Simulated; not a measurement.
One change: `C#CS(=O)(=O)O` becomes `O=S(=O)(O)O`.

PBE0-D4/def2-TZVP geometries, multiplicity 1. Each molecule was computed in one conformer, which needn't be the lowest.

| property | `C#CS(=O)(=O)O` |
| --- | --- |
| LUMO energy (B3LYP/def2-TZVPP) / eV | -1.28 |
| HOMO–LUMO gap (PBE0/def2-TZVPP) / eV | 7.99 |
| HOMO energy (ωB97M-V/def2-TZVPP) / eV | -11.33 |
| LUMO energy (PBE/def2-TZVPP) / eV | -1.98 |
| HOMO energy (PBE0/def2-TZVPP) / eV | -9.04 |
| LUMO energy (PBE0/def2-TZVPP) / eV | -1.05 |

(1) Give the same properties after the change, and the shifts. (Estimate.)

Answers

(1) Computed: 
```csv
property,`O=S(=O)(O)O`,shift
LUMO energy (B3LYP/def2-TZVPP) / eV,-0.31,0.97
HOMO–LUMO gap (PBE0/def2-TZVPP) / eV,9.74,1.75
HOMO energy (ωB97M-V/def2-TZVPP) / eV,-12.03,-0.70
LUMO energy (PBE/def2-TZVPP) / eV,-0.80,1.18
HOMO energy (PBE0/def2-TZVPP) / eV,-9.62,-0.58
LUMO energy (PBE0/def2-TZVPP) / eV,0.12,1.17
```

With PBE0 the HOMO falls by 0.58 eV and the LUMO rises by 1.17 eV, so the gap widens by about 1.75 eV. PBE moves the HOMO by -0.30 eV and ωB97M-V by -0.70 eV.

B3LYP here is the variant with VWN-RPA as its local correlation; programs differ in this.

Positive LUMOs are unbound, so they and the gaps depend on the basis.

Wall times of runs on species here (7 to 8 atoms): PBE0-D4/def2-TZVPP single point (2 runs), 2.3 to 2.5 s each on 2 to 4 threads; PBE0-D4/def2-TZVP vibrational analysis, 1.8 min on 4 threads. They ran on AMD EPYC 7R13 or Arm Neoverse V1. The hosts were shared with other jobs. The program was a development build.
